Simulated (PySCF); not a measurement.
Work out the structure from these simulated measurements.

Elements present: C, H, N and S. Monoisotopic mass: 72.9986 u.

| Item | Value |
| --- | --- |
| Valence photoelectron | vertical ionisation energy: 9.27 eV [ΔSCF B3LYP/def2-SVPD] |
| 13C NMR | chemical shifts (computed TMS as zero) by class: 140.7 (1 C), 26.5 (1 C) ppm [GIAO CAM-B3LYP/pcSseg-2] |
| UV, strongest line | among the 10 lowest singlet transitions: S8 at 7.32 eV (169 nm, f = 1.018) [TDDFT B3LYP/def2-SVPD] |
| UV, first state | lowest singlet excitation: 5.20 eV (238 nm, f = 0.000) [TDDFT B3LYP/def2-SVPD] |
| Triplet | lowest triplet excitation (Tamm–Dancoff): 4.58 eV [TDA B3LYP/def2-SVPD] |
| 1H NMR | chemical shifts (computed TMS as zero) by class: 3.17 (3 H) ppm [GIAO CAM-B3LYP/pcSseg-2] |
| Rotational structure | rotational constants A, B, C: 157.335, 2.433, 2.433 GHz [PBE0-D3(BJ)/def2-SVP] |

Gas-phase values; electronic properties from PySCF, density fitting. Levels stand in brackets. Isolated species at its PBE0-D3(BJ)/def2-SVP geometry, gas phase. NMR values are class means; diastereotopic atoms form classes of their own.

**Question.** Which formula fits the mass and the elements?

**Answer.** C2H3NS (calculated 72.9986). No other formula that holds each of these elements comes within 0.0003 u with a fitting electron parity and a possible valence count.

**Question.** Give a SMILES that accounts for the data.

**Answer.** Numbering: `[CH3:1][N:2]=[C:3]=[S:4]`. Its formula, C2H3NS, gives 2 degrees of unsaturation: 0 rings and 2 π bonds in the structure found. 2 carbons fall into 2 classes; from least to most shielded: isothiocyanate carbon [C3] (140.7 ppm), N-methyl carbon [C1] (26.5 ppm). All hydrogens form one class (3.17 ppm): methyl hydrogen. The optimised geometry has point group C3v and is a prolate symmetric top. Structure: `CN=C=S` (methylisothiocyanate). Computed isomers that give other values at the same levels: `N#CCS` (rotational constant A: 23.197 GHz; this holds for the one conformer computed); `CSC#N` (rotational constant A: 16.079 GHz; this holds for the one conformer computed). The assignments are read from this structure; whether some other isomer fits the data as well wasn't checked.

Wall times with 7 atoms in the input: PBE0-D3(BJ)/def2-SVP geometry optimisation (3 runs), 7.5 to 22 s each; TDDFT B3LYP/def2-SVPD, 9.7 s; CAM-B3LYP/pcSseg-2 NMR shielding, 14 s. They ran on one thread of Intel Xeon Platinum 8375C (where recorded). Each time covers all that its run computed. Some hosts were shared with other jobs.
